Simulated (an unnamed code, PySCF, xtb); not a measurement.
Pulling on the F1–F2 bond in F2 (multiplicity 1 held). Energies count from the point at 1.396 Å.


```
level                                   energy at R = 5.586 Å (kcal/mol)
--------------------------------------  --------------------------------
GFN2-xTB                                                           49.66
R-HF/3-21G                                                        231.84
R-HF/6-31G*                                                       224.54
R-HF/cc-pVTZ                                                      222.07
U-HF/cc-pVTZ                                                      -31.74
R-PBE/cc-pVTZ                                                     101.67
U-PBE/cc-pVTZ                                                      54.12
R-r2SCAN/cc-pVTZ                                                  112.11
U-r2SCAN/cc-pVTZ                                                   39.82
R-B3LYP/cc-pVTZ                                                   125.05
U-B3LYP/cc-pVTZ                                                    38.06
R-wB97X-V/cc-pVTZ                                                 171.34
U-wB97X-V/cc-pVTZ                                                  38.70
U-MP2/cc-pVTZ                                                      16.90
U-SCS-MP2/cc-pVTZ                                                  13.19
U-CCSD/cc-pVTZ                                                     27.23
R-CCSD(T)/cc-pVTZ                                                   7.38
U-CCSD(T)/cc-pVTZ                                                  33.88
R-CCSDT/cc-pVTZ                                                    35.76
R-CCSDT(Q)/cc-pVTZ                                                 33.75
CASSCF(14,8)/cc-pVTZ                                               17.88
SC-NEVPT2 on CASSCF(14,8)/cc-pVTZ                                  40.95
FIC-NEVPT4(SD) on CASSCF(14,8)/cc-pVTZ                             34.40
FIC-MRCISD on CASSCF(14,8)/cc-pVTZ                                 31.35
FIC-MRCISD+Q on CASSCF(14,8)/cc-pVTZ                               33.08
```

The rows run from -31.74 (U-HF/cc-pVTZ) to 231.84 kcal/mol (R-HF/3-21G). In cc-pVTZ the value moves U-HF -31.74, U-MP2 16.90, U-CCSD 27.23, U-CCSD(T) 33.88, a shift of 65.62 from U-HF to U-CCSD(T). The low R-CCSD(T) value, 7.38, is a failure of the method and not the bond's true energy: on a closed-shell reference the perturbative triples overshoot at long bonds and the curve turns over. The 4 U-functionals in cc-pVTZ without D3 or D4 span 16.06, from U-B3LYP to U-PBE.

R- and RO- levels are restricted; in cc, def2 and unpolarised 6-31G sets they are followed outwards from rest. U- levels take the lowest unrestricted solution at each point, which mixes spins at long bonds. For Hartree–Fock in F2 it does so already at 1.396 Å, so U-HF and the levels built on it count from a spin-broken point; this makes the U-MP2 and U-SCS-MP2 values low. Active spaces are followed from rest. Levels need not reach the same state.

Frozen-core correlation. Rows in 3-21G, 6-31G* carry no dispersion term and start afresh at each structure (6-31G* with six Cartesian d functions).

Doubts at one or more of the structures used: a restricted determinant that unrestricted orbitals would lower (R-HF/3-21G, R-HF/6-31G*, R-HF/cc-pVTZ, R-PBE/cc-pVTZ, R-r2SCAN/cc-pVTZ, R-B3LYP/cc-pVTZ, R-wB97X-V/cc-pVTZ, R-CCSD(T)/cc-pVTZ, R-CCSDT/cc-pVTZ, R-CCSDT(Q)/cc-pVTZ); a spin-contaminated determinant (U-HF/cc-pVTZ, U-PBE/cc-pVTZ, U-r2SCAN/cc-pVTZ, U-B3LYP/cc-pVTZ, U-wB97X-V/cc-pVTZ, U-MP2/cc-pVTZ, U-SCS-MP2/cc-pVTZ, U-CCSD/cc-pVTZ, U-CCSD(T)/cc-pVTZ); T1 above 0.05 (U-CCSD/cc-pVTZ, U-CCSD(T)/cc-pVTZ); other coupled-cluster roots lie near (R-CCSD(T)/cc-pVTZ, R-CCSDT/cc-pVTZ, R-CCSDT(Q)/cc-pVTZ).

Codes used: unnamed code (Gaussian basis) for Hartree–Fock, density functionals and correlated methods; PySCF for 3-21G rows, 6-31G* rows; xtb for the GFN methods. Values without a source in brackets are computed. The GFN methods have no spin term and hold the electronic entropy of 300 K.

The unnamed code is a first-principles code.
